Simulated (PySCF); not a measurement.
1-Propanamine, C₃H₉N, SMILES CCCN, point group Cs.

Force field and properties: PBE0/pcSseg-1 (PySCF, grid level 2). Vibrational terms come from second-order perturbation theory with semi-diagonal cubic constants, by steps of ±0.6 along the normal coordinates of each isotopologue. The parent has the commonest isotopes.

Equilibrium geometry (Å):

| atom | x | y | z |
| --- | --- | --- | --- |
| C1 | -1.7150 | 0.1839 | 0.2150 |
| C2 | -0.3431 | 0.2386 | -0.4388 |
| C3 | 0.7729 | -0.3142 | 0.4438 |
| N4 | 2.1113 | -0.2927 | -0.1204 |
| H5 | -1.7370 | 0.7651 | 1.1453 |
| H6 | -1.9962 | -0.8464 | 0.4662 |
| H7 | -2.4929 | 0.5864 | -0.4431 |
| H8 | -0.3586 | -0.3230 | -1.3848 |
| H9 | -0.1006 | 1.2772 | -0.7090 |
| H10 | 0.7969 | 0.2423 | 1.3915 |
| H11 | 0.5390 | -1.3524 | 0.7188 |
| H12 | 2.3722 | 0.6593 | -0.3663 |
| H13 | 2.1334 | -0.8220 | -0.9889 |

(1) Give the equilibrium and ground-state rotational constants (MHz) of parent; ¹³C at 1.

(2) How is the parent's vibrational correction B0 − Be made up?

(3) And its quartic centrifugal distortion constants from the harmonic force field?

(4) Which nuclear quadrupole couplings χaa, χbb, χcc (MHz) does the parent show, at equilibrium and averaged?

A mode lies under 250 cm⁻¹, where this perturbation treatment is rough. Internal rotors are held in one well.

## Answers

(1) 
```json
{"species": "parent", "Ae": "24978", "Be": "3696.9", "Ce": "3487", "A0": "24689", "B0": "3661.5", "C0": "3453.6", "Δ0 (u Å²)": "-12.164", "harmonic ZPE (cm⁻¹)": "26706"}
{"species": "¹³C at 1", "Ae": "24956", "Be": "3597.2", "Ce": "3397.8", "A0": "24668", "B0": "3563", "C0": "3365.5", "Δ0 (u Å²)": "-12.164", "harmonic ZPE (cm⁻¹)": "26667"}
```

Δ0 = Ic − Ia − Ib from the ground-state constants.

(2) 
```
axis  harmonic  Coriolis  cubic  total (MHz)
   a      51.6      -186   -154         -289
   b      3.49     -3.56  -35.3        -35.4
   c      2.51     -2.32  -33.5        -33.4
```

(3) Asymmetric top, A reduction, Ir representation: ΔJ = 0.791 kHz, ΔJK = -2.41 kHz, ΔK = 48.4 kHz, δJ = 0.0646 kHz, δK = 0.0522 kHz.

(4) 14N at 4: -0.8, -1.7, 2.4 and -0.6, -1.6, 2.2.

The PySCF run behind this (13 atoms in its input) took 16 min on one thread of AMD EPYC 9R45, with a peak memory of 0.68 GiB. The host was shared with other jobs, which can slow a run.
